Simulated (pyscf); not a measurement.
H₂N–BH–NH₂ → H₂B–NH–NH₂, a concerted two-bond exchange (singlet surface; B–N, H–N broken, N–N, B–H formed). PySCF, gas phase, ωB97X-D3(BJ)/def2-SVP geometries. MP2 and CC: frozen core, UHF for open shells. ΔMP2 is the change of the MP2 total energy from the triple- to the quadruple-zeta basis. Energies in kJ/mol from the reactant's lowest minimum found.

Small-basis levels: PySCF, no dispersion term, spherical d functions. 

### Question
Quick B3LYP/LANL2DZ single points give ΔE‡ = 728.9 kJ/mol and ΔE = +279.2 kJ/mol. What does CCSD(T)/def2-TZVPP + ΔMP2(QZVPP) give, and how far is the quick result from it?

### Answer
CCSD(T)/def2-TZVPP + ΔMP2(QZVPP) gives ΔE‡ = 714.4 kJ/mol and ΔE = +260.5 kJ/mol. B3LYP/LANL2DZ lies 14.5 kJ/mol over it in the barrier and 18.6 kJ/mol over it in the reaction energy, so on this step it does not hold to within 12.6 kJ/mol. CCSD(T)/def2-TZVPP + ΔMP2(QZVPP) has limits of its own. On the product side the descent ends in a point that may be a rotor saddle (no frequency run), 5.3 kJ/mol over the lowest minimum found and 494.7 kJ/mol under the saddle at ωB97X-D3(BJ)/def2-TZVP. At ωB97X-D3(BJ)/def2-TZVP the barrier from the zero used here is 752.1 kJ/mol. From the product side, [H₂B–NH]• + NH₂• lies, by one bond made or cut, 132.8 kJ/mol under this saddle at ωB97M-D3(BJ)/def2-TZVP. The same reactants have a lower exit, to HB=NH + NH₃ (barrier +249.7 kJ/mol at ωB97M-D3(BJ)/def2-TZVP, against +735.4 kJ/mol here). This is the saddle that the search found; another between the same sides may lie lower. A restricted solution here is unstable towards spin polarisation, so biradical character is likely and single-reference numbers are less safe. The CCSD(T) − MP2 part came from the unnamed code, without density fitting, on the same reference. The largest closed-shell T1 diagnostic is 0.030, which may signal static correlation.
